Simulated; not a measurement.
Two isomers of C5H12O: A = `CCCCCO`, B = `CCCC(C)O`.

Gas-phase electronic energies from the program, PBE0-D4/def2-TZVP geometries. CCSD(T)/CBS adds triple-zeta CCSD(T) − MP2 to the extrapolated MP2 energy (def2 sets, frozen cores). Functionals use def2-TZVPP. Each species was taken in one conformer, which may not be the lowest.

A:

Z-matrix (Å, degrees):
```
C
C 1 1.520
H 1 1.094 2 110.9
H 1 1.093 2 111.9 3 120.1
H 1 1.092 2 111.3 3 -119.8
C 2 1.523 1 114.1 3 -56.9
H 2 1.097 1 109.5 3 -179.6
H 2 1.095 1 109.1 3 64.9
C 6 1.521 2 114.2 1 -64.1
H 6 1.094 2 109.5 1 174.1
H 6 1.098 2 109.3 1 58.2
C 9 1.517 6 113.2 2 -174.0
H 9 1.099 6 109.6 2 -52.1
H 9 1.096 6 110.7 2 64.4
O 12 1.414 9 113.4 6 61.2
H 12 1.099 9 109.9 6 -174.4
H 12 1.094 9 110.0 6 -56.6
H 15 0.961 12 108.1 9 62.3
```

B:

Z-matrix (Å, degrees):
```
C
C 1 1.519
H 1 1.094 2 111.1
H 1 1.094 2 111.1 3 119.6
H 1 1.092 2 111.6 3 -120.2
C 2 1.520 1 112.6 3 -60.1
H 2 1.095 1 109.3 3 177.7
H 2 1.097 1 109.6 3 61.8
C 6 1.521 2 114.7 1 174.8
H 6 1.096 2 110.2 1 -62.5
H 6 1.099 2 108.6 1 53.6
C 9 1.511 6 113.4 2 64.5
O 9 1.420 6 110.8 2 -176.1
H 9 1.102 6 108.3 2 -56.1
H 12 1.091 9 110.0 6 176.3
H 12 1.093 9 110.2 6 57.0
H 12 1.091 9 111.3 6 -63.7
H 13 0.961 9 108.3 6 51.9
```

Question: Which is lower in electronic energy at CCSD(T)/CBS, and by how much? (Best estimate.)

Answer: the program gave: B, by 17.0 kJ/mol.

Question: Give E(B) − E(A) in kJ/mol with B2PLYP, CCSD/def2-TZVPP, r2SCAN-D4, MP2/def2-TZVPP, BLYP-D4, LDA (SPW92), HF/def2-TZVPP. (Best estimate.)

Answer: the program gave: B2PLYP -15.4, CCSD/def2-TZVPP -15.6, r2SCAN-D4 -17.2, MP2/def2-TZVPP -17.1, BLYP-D4 -14.6, LDA (SPW92) -17.8, HF/def2-TZVPP -13.7. None reverses the order clearly.

Largest T1 diagnostic: 0.009.

Leaving LDA and LC-ωPBE aside and taking each functional with its dispersion term where it has one, the values, not all of them listed here, spread over 3.4 kJ/mol, from B97M-V to revPBE-D4. LDA lies −3.6 kJ/mol from PBE without D4.

Wall times of runs on species here (18 atoms): revPBE-D4/def2-TZVPP single point (2 runs), 1.9 to 2.8 s each; BLYP-D4/def2-TZVPP single point (2 runs), 2.6 to 3.5 s each; LC-wPBE/def2-TZVPP single point (2 runs), 3.5 to 4.6 s each; PBE0-D4/def2-TZVPP single point (2 runs), 4.1 to 5.5 s each; B97M-V/def2-TZVPP single point (2 runs), 6.5 to 7.5 s each; PBE0-D4/def2-TZVP relaxation (2 runs), 11 to 19 s each. They ran on one NVIDIA H100 GPU, with 2 threads of AMD EPYC 7R13. The hosts and some GPUs were shared with other jobs. The program was a development build.
